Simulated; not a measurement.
Results of r²SCAN+rVV10 (plane waves, PAW) for chalcopyrite CuGaS2.

The input as run:

Input:
```yaml
crystal:
  lattice:
    - [-2.648623658, 2.648623658, 5.2388496934]
    - [2.648623658, -2.648623658, 5.2388496934]
    - [2.648623658, 2.648623658, -5.2388496934]
  atoms:
    - { symbol: Ga, position: [0.5, 0.5, 0.0] }
    - { symbol: Ga, position: [0.25, 0.75, 0.5] }
    - { symbol: Cu, position: [0.0, 0.0, 0.0] }
    - { symbol: Cu, position: [0.75, 0.25, 0.5] }
    - { symbol: S, position: [0.875, 0.8756860096, 0.5006860096] }
    - { symbol: S, position: [0.1243139904, 0.625, -0.0006860096] }
    - { symbol: S, position: [0.375, 0.3743139904, 0.4993139904] }
    - { symbol: S, position: [0.6256860096, 0.125, 1.0006860096] }
basis:
  ecutwfc: 560
  ecutrho_ratio: 4
  xc_grid: 3
kpoints:
  mp_grid: { grid: [10, 10, 10] }
  band_path:
    path:
      - [0.0, 0.0, 0.0]
      - [0.0, 0.0, 0.0625]
      - [0.0, 0.0, 0.125]
      - [0.0, 0.0, 0.1875]
      - [0.0, 0.0, 0.25]
      - [0.0, 0.0, 0.3125]
      - [0.0, 0.0, 0.375]
      - [0.0, 0.0, 0.4375]
      - [0.0, 0.0, 0.5]
      - [0.125, 0.125, 0.375]
      - [0.25, 0.25, 0.25]
      - [0.2, 0.3, 0.2]
      - [0.15, 0.35, 0.15]
      - [0.1, 0.4, 0.1]
      - [0.05, 0.45, 0.05]
      - [0.0, 0.5, 0.0]
      - [0.0, 0.416667, 0.0]
      - [0.0, 0.333333, 0.0]
      - [0.0, 0.25, 0.0]
      - [0.0, 0.166667, 0.0]
      - [0.0, 0.083333, 0.0]
      - [0.1, 0.1, -0.1]
      - [0.2, 0.2, -0.2]
      - [0.3, 0.3, -0.3]
      - [0.4, 0.4, -0.4]
      - [0.5, 0.5, -0.5]
      - [0.437967, 0.562033, -0.437967]
      - [0.375934, 0.624066, -0.375934]
      - [0.313901, 0.686099, -0.313901]
      - [-0.313901, 0.313901, 0.313901]
      - [-0.269058, 0.269058, 0.269058]
      - [-0.224215, 0.224215, 0.224215]
      - [-0.179372, 0.179372, 0.179372]
      - [-0.134529, 0.134529, 0.134529]
      - [-0.089686, 0.089686, 0.089686]
      - [-0.044843, 0.044843, 0.044843]
      - [-0.127802, 0.127802, 0.5]
      - [0.5, 0.5, -0.127802]
      - [0.5, 0.5, -0.202242]
      - [0.5, 0.5, -0.276681]
      - [0.5, 0.5, -0.351121]
      - [0.5, 0.5, -0.42556]
    npoints: 1
hamiltonian:
  xc: r2scan
  dispersion: rvv10
  pseudopotentials: { kind: paw }
scf:
  occupations: { method: fermi_dirac, width: 0.01 }
  convergence: { dr2_threshold: 0.0000000008 }
output:
  forces: true
  stress: true
  eigenvalues: true
  write_bands: true
```

From the output:

```
Crystal: 8 atoms, lattice volume = 147.006 Å³
Basis set: ecut = 560 eV, 4437 PW (Γ), exchange–correlation on 150×150×150 points (27 copies of the dense FFT grid, shifted against one another)
Bands: 53, of which v1, the nominal top of the filled ones, is band 44 counted from 1 (43 counted from 0)
Symmetry: 8 space group operations
Space group: I-42d (ITA 122), of the structure as read, at distance tolerance 5.3e-5 Å
k-points: 102 of 1000 (time reversal used)
Functional: x = r2scan, c = r2scan + rvv10(b = 11.95, C = 0.0093); τ floored in thin density (d = 2e-4 eV/Å³)
SCF iter   1: F=—  HF=-24465.284789 eV  |F-HF|=—  |Δ(HF+E_count)|=         —  Δρ=2.09e-2  dr2=4.02e-1  dr2_τ=2.72e-2
SCF iter   2: F=—  HF=-24465.333070 eV  |F-HF|=—  |Δ(HF+E_count)|=   4.83e-2  Δρ=1.51e-2  dr2=1.96e-1  dr2_τ=3.01e-3
  ...
SCF iter  10: F=—  HF=-24465.271904 eV  |F-HF|=—  |Δ(HF+E_count)|=   1.68e-9  Δρ=9.40e-7  dr2=1.00e-9  dr2_τ=1.98e-11
SCF iter  11: F=-24465.271904 eV  HF=-24465.271904 eV  |F-HF|=6.88e-10  |Δ(HF+E_count)|=  2.40e-10  Δρ=7.47e-7  dr2=5.23e-10  dr2_τ=4.37e-12
SCF 1 converged in 11 iterations: F = -24465.271904 eV  dr2 = 5.23e-10
SCF converged after 11 iterations
Free energy (F): -24465.271904 eV
Internal energy: -24465.271904 eV  (E = F + TS)
E sigma→0 (E₀):  -24465.271904 eV
Fermi energy:    8.934149 eV
--- Forces (eV/Å), atoms counted from 1 ---
  atom   1  Ga     0.00000000     0.00000000    -0.00000000
  atom   2  Ga     0.00000000    -0.00000000    -0.00000000
  atom   3  Cu     0.00000000     0.00000000    -0.00000000
  atom   4  Cu     0.00000000    -0.00000000     0.00000000
  atom   5  S      0.00061657     0.00000000    -0.00000000
  atom   6  S      0.00000000    -0.00061657     0.00000000
  atom   7  S     -0.00061657     0.00000000    -0.00000000
  atom   8  S     -0.00000000     0.00061657    -0.00000000
--- Stress (GPa, compression-positive) ---
       -0.000158      -0.000000       0.000000
        0.000000      -0.000158      -0.000000
        0.000000      -0.000000      -0.006980
  P = ⅓ Tr σ = -0.0024 GPa (-0.024 kbar)
```

The PAW data were made under PBE.

The result took very roughly 4 core-minutes.

The program is a quantum-chemistry and plane-wave code.
